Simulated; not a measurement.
Geometry (Å), basis def2-TZVPP:
```xyz
4

C     -0.67247     0.01574    -0.02266
C      0.61859    -0.17101     0.20268
H     -1.14943     0.65548    -0.76887
H      1.47271     0.27619    -0.31121
```

Output of a run of the program:

```
WARN dft: RAYON_NUM_THREADS=1 ignored (pool sized by the plan → 1); use --threads N
Functional definition: HF
integrals: 0.13 GiB planned
537 factors; integrals over basis functions are off by at most 1.0e-3 eV
mean field: 0.15 GiB planned
mean field evaluation 1: about -2086.8912 eV, gradient 1.3e1 eV
mean field evaluation 2: about -2086.8963 eV, gradient 1.3e1 eV
mean field evaluation 4: about -2088.4833 eV, gradient 1.9e0 eV
mean field evaluation 8: about -2088.5340 eV, gradient 1.7e-3 eV
mean field evaluation 16: about -2088.5285 eV, gradient 2.4e-1 eV
mean field evaluation 32: about -2087.2640 eV, gradient 6.8e0 eV
mean field evaluation 64: about -2087.4567 eV, gradient 8.5e-6 eV
mean field evaluation 96: about -2087.4566 eV, gradient 5.2e-2 eV
mean field evaluation 128: about -2084.8288 eV, gradient 3.8e0 eV
mean field -2088.53396469 eV, -76.7522075431 hartree, gradient 2.5e-6 eV, S^2 2.007134; 8 other end points of the search recorded, 0 dependent functions left out
determinant -2088.53396469 eV, -76.7522075431 hartree, with singles and doubles -2096.32000911 eV, -77.0383393979 hartree
determinant -2087.45666873 eV, -76.7126176469 hartree, with singles and doubles -2095.35041420 eV, -77.0027074422 hartree
2 core orbitals not correlated
reference -2088.53396469 eV, -76.7522075431 hartree; 6, 4 occupied and 82, 84 virtual orbitals, 537 factors
second order -6.93662116 eV of doubles, -0.00000000 eV of singles
coupled cluster: 0.37 GiB planned
cycle   1  -7.67762482 eV  change   -6.0e-1 eV  update   2.0e-2
cycle   2  -7.69924508 eV  change   -2.2e-2 eV  update   5.4e-3
cycle   3  -7.69916831 eV  change    7.7e-5 eV  update   2.1e-3
cycle   4  -7.70063211 eV  change   -1.5e-3 eV  update   7.9e-4
cycle   5  -7.70078153 eV  change   -1.5e-4 eV  update   3.4e-4
cycle   6  -7.70112110 eV  change   -3.4e-4 eV  update   1.9e-4
cycle   7  -7.70135894 eV  change   -2.4e-4 eV  update   1.0e-4
cycle   8  -7.70141480 eV  change   -5.6e-5 eV  update   3.9e-5
cycle   9  -7.70142821 eV  change   -1.3e-5 eV  update   1.4e-5
cycle  10  -7.70143007 eV  change   -1.9e-6 eV  update   6.3e-6
perturbative correction -0.35014882 eV, -0.0128677318 hartree
Total energy: -2096.58554358 eV, -77.0480976098 hartree
```

### Question
Write an input that produces this run.

### Answer
Several could match; the one computed here: 
Input:
```yaml
crystal:
  periodic: [false, false, false]
  atoms:
    - {symbol: C, position_ang: [-0.67246682, 0.01573693, -0.02266366]}
    - {symbol: C, position_ang: [0.61858668, -0.17101379, 0.20267637]}
    - {symbol: H, position_ang: [-1.14942520, 0.65547605, -0.76887108]}
    - {symbol: H, position_ang: [1.47270601, 0.27618510, -0.31120519]}
basis:
  gaussian:
    orbitals: def2-TZVPP
magnetization: {spin_polarized: true, initial_magnetization: 2}
correlation: {method: ccsd_t, electrons: outside_noble_gas}
```
